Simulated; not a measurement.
A geometry optimisation was started from the structure below. [hydrogen cyanide]+ (intended: bonds C1–N2, C1–H3), positions of C1 and N2 exchanged.

```xyz
3

C      1.1110     0.0167     0.0000
N     -0.0263    -0.0004     0.0000
H     -1.0846    -0.0163     0.0000
```
Charge +1, spin multiplicity 2.

Method: frozen-core CCSD(T)/def2-TZVP, unrestricted.

After 4 energy evaluations the energy has fallen by 0.61 kcal/mol and it keeps the bonding that the shown geometry already has, which is not the intended one. The end point (C∞v): minimum.

Final geometry:
Bond lengths (Å): C1–N2 1.140, N2–H3 1.022; angles (°): C1–N2–H3 180.0.

<S²> of the reference determinant is 1.06 against 0.75 for a pure state, so the energy is that of a mixture of spin states. The T1 diagnostic is 0.056, a warning sign for a single-reference method. Bonds are judged by distance (1.2 times the sum of covalent radii, 1.32 for bridging hydrogen, 1.5 where pieces are held stiffly; atoms across a flat four-ring of two O, N, S or halogen bridges, and doubly bridged s-block atoms, are not joined).
